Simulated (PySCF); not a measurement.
Malononitrile, C₃H₂N₂, SMILES N#CCC#N, point group C2v.

Level: KT2/IGLO-II in PySCF (density fitting, grid level 2); geometry and Hessian at that level, cubic constants and property derivatives from steps of ±0.6 along each species' dimensionless normal coordinates, second-order vibrational perturbation theory. The parent has the commonest isotopes.

Equilibrium geometry (Å):

```
atom        x        y        z
  N1   1.7223  -1.6562   0.6966
  C2   0.7790  -0.9851   0.6476
  C3  -0.4219  -0.1621   0.5917
  C4  -0.1227   1.2446   0.3593
  N5   0.0954   2.3677   0.1757
  H6  -0.9686  -0.2621   1.5295
  H7  -1.0701  -0.5272  -0.2052
```

(1) Give the equilibrium and ground-state rotational constants (MHz) of parent; ¹³C at 2.

(2) How is the parent's vibrational correction B0 − Be made up?

(3) And its quartic centrifugal distortion constants from the harmonic force field?

(4) Which nuclear quadrupole couplings χaa, χbb, χcc (MHz) does the parent show, at equilibrium and averaged?

A mode lies under 250 cm⁻¹, where this perturbation treatment is rough.

Results:

(1) 
```
 species     Ae      Be      Ce     A0    B0      C0  Δ0 (u Å²)  harmonic ZPE (cm⁻¹)
  parent  20776  2963.1  2635.3  20845  2957  2627.5     -2.813                 9592
¹³C at 2  20772  2938.1  2615.5  20842  2932  2607.7     -2.813                 9549
```

Δ0 = Ic − Ia − Ib from the ground-state constants.

(2) 
```
axis  harmonic  Coriolis  cubic  total (MHz)
   a       150       -34  -46.7         69.1
   b      4.49    -0.811  -9.73        -6.06
   c       1.8     -1.55  -8.07        -7.81
```

(3) Asymmetric top, A reduction, Ir representation: ΔJ = 2.02 kHz, ΔJK = -72.6 kHz, ΔK = 878 kHz, δJ = 0.529 kHz, δK = 6.52 kHz.

(4) 14N at 1: -2.4, 0.4, 2.0 and -2.4, 0.4, 2.0; 14N at 5: -2.4, 0.4, 2.0 and -2.4, 0.4, 2.0.

Time and hardware: the PySCF run behind this (7 atoms in its input) needed 12 min of wall time on one thread of Intel Xeon Platinum 8488C, with a peak memory of 0.5 GiB. The host was shared, so the time is rough.
